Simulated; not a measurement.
A nudged elastic band was laid between two geometries of BClH4 (6 atoms, charge 0, multiplicity 1).

Level of theory: RKS PBE-D4/def2-SVP.

- movable images: 7
- climbing image: yes
- spring: 5.0 eV/Å²
- optimiser: quadratic models (default)
- start path: through a guess of the saddle point
- force threshold: 0.03 eV/Å
- iteration limit: 60
- end points: relaxed

First end point:

```xyz
6
Properties=species:S:1:pos:R:3
B 0.035 0.122 0.037
H 0.186 0.756 1.067
H 0.950 0.108 -0.766
H -1.095 -0.079 -0.372
Cl 0.454 -1.925 0.871
H -0.401 -1.906 1.852
```

Last end point:

```xyz
6
Properties=species:S:1:pos:R:3
B 0.090 -0.597 -0.489
H -0.224 0.404 2.231
H 1.049 0.145 -0.493
H -1.055 -0.220 -0.604
Cl 0.380 -2.315 -0.341
H -0.111 -0.341 2.386
```

(1) Which bonds break or form, and what moves?

(2) What energy profile does the band end with?

(3) What is the geometry of the highest image?

(4) What are the harmonic wavenumbers there?

The band took 9 iterations and of the order of 24 core-seconds.

Results:

(1) Bonds broken: B1–H2, Cl5–H6. Bonds formed: B1–Cl5, H2–H6. BClH4 becomes BClH2 + H2.

(2) The forces met the threshold. The highest image is number 3 of 0 to 8, 0.114 eV above the first end and 0.783 eV above the last; the last end lies 0.670 eV below the first. A vibrational analysis at the climbing image gives one clearly imaginary mode, 196i cm⁻¹: a first-order saddle point. The orbitals stay closed-shell, which can raise the energy where a bond breaks towards radicals; this wasn't checked here.

| image | path coordinate (Å) | energy (eV) | B1–H2 (Å) | Cl5–H6 (Å) | B1–Cl5 (Å) |
| --- | --- | --- | --- | --- | --- |
| 0 | 0.00 | 0.000 | 1.22 | 1.30 | 2.25 |
| 1 | 0.53 | 0.017 | 1.22 | 1.30 | 2.29 |
| 2 | 1.07 | 0.080 | 1.22 | 1.30 | 2.37 |
| 3 | 1.60 | 0.114 | 1.25 | 1.37 | 2.30 |
| 4 | 2.08 | -0.093 | 1.36 | 1.72 | 1.99 |
| 5 | 2.57 | -0.483 | 1.60 | 2.22 | 1.83 |
| 6 | 3.05 | -0.595 | 2.05 | 2.65 | 1.77 |
| 7 | 3.53 | -0.655 | 2.49 | 3.03 | 1.75 |
| 8 | 4.02 | -0.670 | 2.92 | 3.40 | 1.75 |

(3) 
```xyz
6
Properties=species:S:1:pos:R:3
B -0.032 -0.043 0.093
H -0.040 0.353 1.277
H 1.011 0.123 -0.497
H -1.116 -0.086 -0.442
Cl 0.201 -2.225 0.783
H 0.104 -1.046 1.475
```

(4) 196i, 398, 511, 635, 820, 1069, 1089, 1161, 2106, 2385, 2561, 2670 cm⁻¹.

The run took 24 s on 1 thread of AMD EPYC 9R45 96-Core Processor (Zen 5), on a shared host, peak memory 0.12 GiB.
